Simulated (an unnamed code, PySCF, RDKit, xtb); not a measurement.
# CHS2: a search for the lowest isomer, part 2 of 2

Task: start from the formula CHS2 (odd number of electrons), draw up candidate structures, narrow them down in stages, and characterise the one that lies lowest at 298.15 K.

xtb, the unnamed code and PySCF; isolated molecules. Earlier steps stand in the parts before.

**13. Frequencies after a tight-binding relaxation (GFN2-xTB)**

start.xyz reads:

```xyz
4
c752a
C     -0.344352     0.539893     0.787431
S      1.192819     0.663083     1.463487
S     -1.360458    -0.607788     0.406845
H      1.296648     2.015498     1.425576
```

On the command line:

```
$ xtb start.xyz --gfn 2 --ohess tight --uhf 1
```

Output, shortened:

```text
* xtb version 6.7.1
[...]
          :  # basis functions                  25          :
[...]
          :  # electrons                        17          :
[...]
          :  Hamiltonian                  GFN2-xTB          :
[...]
          :  net charge                          0          :
          :  unpaired electrons                  1          :
[...]
   *** convergence criteria satisfied after 13 iterations ***
[...]
   *** GEOMETRY OPTIMIZATION CONVERGED AFTER 5 ITERATIONS ***
[...]
   *** convergence criteria satisfied after 3 iterations ***
[...]
         ::                     SUMMARY                     ::
         :::::::::::::::::::::::::::::::::::::::::::::::::::::
         :: total energy              -9.052281717248 Eh    ::
         :: gradient norm              0.000250603171 Eh/a0 ::
         :: HOMO-LUMO gap              1.194639140136 eV    ::
         ::.................................................::
         :: SCC energy                -9.117655868525 Eh    ::
         :: -> isotropic ES            0.002840041628 Eh    ::
         :: -> anisotropic ES          0.000086735873 Eh    ::
         :: -> anisotropic XC          0.001443386928 Eh    ::
         :: -> dispersion             -0.002339883454 Eh    ::
         :: repulsion energy           0.065374151277 Eh    ::
         :: add. restraining           0.000000000000 Eh    ::
         :: total charge               0.000000000000 e     ::
         :::::::::::::::::::::::::::::::::::::::::::::::::::::
[...]
         9        1.0000           -0.3418189              -9.3014 (HOMO)
        10                         -0.2979167              -8.1067 (LUMO)
[...]
     #   Z          covCN         q      C6AA      α(0)
     1   6 C        1.952     0.011    30.806     8.963
     2  16 S        2.016    -0.098   145.141    20.277
Molecule has the following symmetry elements: (sigma)
It seems to be the Cs point group
     3  16 S        1.095    -0.088   142.861    20.213
     4   1 H        0.922     0.175     1.233     1.736
[...]
          | TOTAL ENERGY               -9.052281717248 Eh   |
          | TOTAL ENTHALPY             -9.034417847183 Eh   |
          | TOTAL FREE ENERGY          -9.065485121396 Eh   |
          | GRADIENT NORM               0.000250586246 Eh/α |
[...]
```

**14. Electronic excitations (TD-PBE0/def2-SVPD)**

mol.xyz reads:

```xyz
4
CHS2
C     -0.344352     0.539893     0.787431
S      1.192819     0.663083     1.463487
S     -1.360458    -0.607788     0.406845
H      1.296648     2.015498     1.425576
```

run.py reads:

```python
from pyscf import gto, dft, tdscf

mol = gto.Mole()
mol.atom = 'mol.xyz'
mol.charge = 0
mol.basis = 'def2-svpd'
mol.verbose = 3
mol.spin = 1
mol.max_memory = 1860
mol.build()

mf = dft.UKS(mol)
mf.xc = 'pbe0'
mf = mf.density_fit(auxbasis='def2-universal-jkfit')
mf.grids.level = 2
mf.max_cycle = 100
mf.kernel()
if not mf.converged:
    mf = mf.newton().run(mf.mo_coeff, mf.mo_occ)

e_tot = mf.e_tot
print(f'total energy: {e_tot:.8f} hartree')

td = tdscf.TDA(mf)
td.nstates = 5
td.kernel()
td.analyze()
roots = td.e * 27.211386
osc = td.oscillator_strength()
print('state   eV      nm      f')
for i, (w, f) in enumerate(zip(roots, osc), 1):
    print('%3d %9.4f %8.1f %9.5f' % (i, w, 1239.842 / w, f))
```

On the command line:

```
$ OMP_NUM_THREADS=1 python run.py
```

Output:

```text
WARN: HOMO -0.17160817351799 >= LUMO -0.17160817351799

converged SCF energy = -834.429442184807  <S^2> = 0.7562117  2S+1 = 2.0062021
total energy: -834.42944218 hartree
Excitation energies (eV)
[1.66228659 3.46800473 3.47260208 3.95571507 4.29489247]

** Excitation energies and oscillator strengths **
state   eV      nm      f
  1    1.6623    745.9   0.00001
  2    3.4680    357.5   0.00000
  3    3.4726    357.0   0.00075
  4    3.9557    313.4   0.00829
  5    4.2949    288.7   0.00208
```

The roots found:

```
excited state  energy (eV)  strength
            1        1.662    0.0000
            2        3.468    0.0000
            3        3.473    0.0008
            4        3.956    0.0083
            5        4.295    0.0021
```

**15. The cation at the same geometry (PBE0/def2-TZVPD)**

input.yaml reads:

```yaml
crystal:
  periodic: [false, false, false]
  atoms:
    - {symbol: C, position_ang: [-0.344352, 0.539893, 0.787431]}
    - {symbol: S, position_ang: [1.192819, 0.663083, 1.463487]}
    - {symbol: S, position_ang: [-1.360458, -0.607788, 0.406845]}
    - {symbol: H, position_ang: [1.296648, 2.015498, 1.425576]}
basis:
  gaussian:
    orbitals: def2-TZVPD
total_charge: 1
hamiltonian:
  xc: pbe0
```

On the command line:

```
$ dft run input.yaml --threads 1 --pin off --max-ram 2610MiB --events-out events.jsonl --progress --plain --runs-dir runs
```

Output:

```text
Warning: RAYON_NUM_THREADS=1 ignored (pool sized by the plan → 1); use --threads N
[... 2 set-up lines as earlier in the session ...]
  parameter a = 0.25
  parameter kappa = 0.804
  parameter beta = 0.06672455060314922
  exchange = (1 - a)*pbe_x(kappa = kappa, mu = beta*pi^2/3) + a*exact_x
  correlation = pbe_c(beta = beta)
855 factors; their error is unknown
mean field evaluation 1: about -22699.3717 eV, gradient 5.4e1 eV
mean field evaluation 2: about -22677.3838 eV, gradient 9.6e1 eV
mean field evaluation 4: about -22706.1388 eV, gradient 6.1e0 eV
mean field evaluation 8: about -22706.2450 eV, gradient 1.4e-1 eV
mean field evaluation 16: about -22706.3040 eV, gradient 2.6e-5 eV
mean field -22706.30401379 eV, -834.4412816210 hartree, gradient 2.7e-5 eV, S^2 0.000000; 0 other end points of the search recorded, 0 dependent functions left out
reference -22706.30403762 eV, -834.4412824968 hartree; 19, 19 occupied and 119, 119 virtual orbitals, 855 factors
Total energy: -22706.30403762 eV, -834.4412824968 hartree
```

Wall time 5.4 s (1 thread of Intel Xeon at 2.50GHz (Skylake/Cascade Lake), shared host).

Difference from the parent: 8.15 eV. Only this spin of the product was run; a higher spin can lie lower.

**16. The anion at the same geometry (PBE0/def2-TZVPD)**

input.yaml, as its differences from that of step 15:

```diff
@@ -8,6 +8,5 @@
 basis:
-  gaussian:
-    orbitals: def2-TZVPD
-total_charge: 1
-hamiltonian:
-  xc: pbe0
+  gaussian: {orbitals: def2-TZVPD}
+scf: {lower_state_search: off}
+total_charge: -1
+hamiltonian: {xc: {name: PBE0}}
```

On the command line:

```
$ dft run input.yaml --threads 1 --pin off --max-ram 2610MiB --events-out events.jsonl --progress --plain --runs-dir runs
```

Output, shortened:

```text
Warning: RAYON_NUM_THREADS=1 ignored (pool sized by the plan → 1); use --threads N
[... 2 set-up lines as earlier in the session ...]
[...]
855 factors; their error is unknown
[...]
mean field -22715.13679559 eV, -834.7658803651 hartree, gradient 5.0e-6 eV, S^2 0.000000; 0 other end points of the search recorded, 0 dependent functions left out
reference -22715.13683362 eV, -834.7658817629 hartree; 20, 20 occupied and 118, 118 virtual orbitals, 855 factors
Total energy: -22715.13683362 eV, -834.7658817629 hartree
Checks for a lower state left out: stability, starts, cluster_reference, orbital_swaps, neighbouring_geometries, increment
```

Wall time 3.3 s (1 thread of Intel Xeon at 2.50GHz (Skylake/Cascade Lake), shared host).

Parent less the species with the added electron: 0.68 eV.

**17. The quartet at the same geometry (PBE0/def2-TZVPD)**

input.yaml reads:

```yaml
crystal:
  periodic: [false, false, false]
  atoms:
    - symbol: C
      position_ang: [-0.344352, 0.539893, 0.787431]
    - symbol: S
      position_ang: [1.192819, 0.663083, 1.463487]
    - symbol: S
      position_ang: [-1.360458, -0.607788, 0.406845]
    - symbol: H
      position_ang: [1.296648, 2.015498, 1.425576]
basis:
  gaussian: {orbitals: def2-TZVPD}
magnetization: {spin_polarized: true, initial_magnetization: 3}
hamiltonian: {xc: pbe0}
```

On the command line:

```
$ dft run input.yaml --threads 1 --pin off --max-ram 2610MiB --events-out events.jsonl --progress --plain --runs-dir runs
```

Output, shortened:

```text
Warning: RAYON_NUM_THREADS=1 ignored (pool sized by the plan → 1); use --threads N
[... 7 set-up lines as earlier in the session ...]
855 factors; their error is unknown
mean field evaluation 1: about -22705.7859 eV, gradient 3.3e1 eV
mean field evaluation 2: about -22680.0371 eV, gradient 6.5e1 eV
mean field evaluation 4: about -22710.6807 eV, gradient 9.3e0 eV
mean field evaluation 8: about -22711.2228 eV, gradient 2.3e-1 eV
mean field evaluation 16: about -22711.2820 eV, gradient 1.9e-4 eV
mean field -22711.28202547 eV, -834.6242201762 hartree, gradient 2.1e-5 eV, S^2 3.766834; 1 other end points of the search recorded, 0 dependent functions left out
reference -22711.28207418 eV, -834.6242219664 hartree; 21, 18 occupied and 117, 120 virtual orbitals, 855 factors
Total energy: -22711.28207418 eV, -834.6242219664 hartree
```

Wall time 13 s (1 thread of Intel Xeon at 2.50GHz (Skylake/Cascade Lake), shared host).

It lies 3.17 eV above the doublet.

**18. Stability of the SCF solution (PBE0/def2-SVP)**

calc.py reads:

```python
from pyscf import gto, dft

mol = gto.M(
    atom=[
    ('C', (-0.344352, 0.539893, 0.787431)),
    ('S', (1.192819, 0.663083, 1.463487)),
    ('S', (-1.360458, -0.607788, 0.406845)),
    ('H', (1.296648, 2.015498, 1.425576)),
],
    charge=0,
    max_memory=1860,
    spin=1,
    verbose=3,
    basis='def2-svp',
)

ks = dft.UKS(mol)
ks.xc = 'pbe0'
ks = ks.density_fit(auxbasis='def2-universal-jkfit')
ks.grids.level = 3
ks.max_cycle = 100
ks.kernel()
if not ks.converged:
    ks = ks.newton().run(ks.mo_coeff, ks.mo_occ)

energy = ks.e_tot
print('E(%s) = %.9f' % ('PBE0', energy))
mo_i, mo_e, stable_i, stable_e = ks.stability(internal=True, external=True, return_status=True)
print('stable: internal', stable_i, 'external', stable_e)
```

On the command line:

```
$ OMP_NUM_THREADS=1 python calc.py
```

Output:

```text
WARN: HOMO -0.168428344902647 >= LUMO -0.168428344902647

converged SCF energy = -834.417645952798  <S^2> = 0.7549175  2S+1 = 2.0049115
E(PBE0) = -834.417645953
<class 'pyscf.df.df_jk.DFUKS'> wavefunction is stable in the internal stability analysis
<class 'pyscf.df.df_jk.DFUKS'> wavefunction is stable in the real -> complex stability analysis
<class 'pyscf.df.df_jk.DFUKS'> wavefunction has an UHF/UKS -> GHF/GKS instability
stable: internal True external False
```

The stability test raises a flag; for an open shell a flag towards a general spinor solution can be the free rotation of the spin.

**19. Outcome**

The summary covers parts 1 to 2.

```
                                                       quantity                                                                   value
                                         lowest structure found                                                     S=[C]S, doublet, Cs
                                                  next finalist                               S=[C]S, doublet, 0.5 kcal/mol higher in G
                      share at equilibrium, among the finalists                                                                  69.2 %
                                                         funnel  17 starts, 6 minima at GFN2-xTB, 4 screening runs, 3 relaxed, 3 ranked
harmonic wavenumbers, lowest and highest (PBE0-D3(BJ)/def2-SVP)                                                       268 and 2647 cm⁻¹
                            rotational constants, same geometry                                              3.576, 0.1102, 0.1069 cm⁻¹
                                dipole moment (PBE0/def2-TZVPD)                                                                  1.82 D
           HOMO energy (highest over α and β) (PBE0/def2-TZVPD)                                                                -5.91 eV
            LUMO energy (lowest over α and β) (PBE0/def2-TZVPD)                                                                -2.53 eV
                          lowest excitation (TD-PBE0/def2-SVPD)                                                     1.66 eV (f = 0.000)
             vertical ionisation energy (to the singlet cation)                                                                 8.15 eV
                                     vertical electron affinity                                                                 0.68 eV
                                  vertical quartet less doublet                                                                +3.17 eV
```

What this shows: The lowest structure found is `S=[C]S`. The next finalist is drawn with the same bonds. At 0.5 kcal/mol the two aren't resolved. MP2/def2-TZVP already puts its bonding pattern lowest among the structures in one piece; GFN2-xTB, HF/STO-3G, r2SCAN-D4/def2-SVP, PBE0-D3(BJ)/def2-SVP and HF/def2-TZVP favour the doublet [S]C=S. A large T1 diagnostic among the finalists warns that one reference determinant may not suffice. It concerns: the finalist [S]C=S (doublet). The stability test raises a flag; for an open shell a flag towards a general spinor solution can be the free rotation of the spin. Lowest found is not proven lowest: the search is finite, and each finalist counts with one conformer.
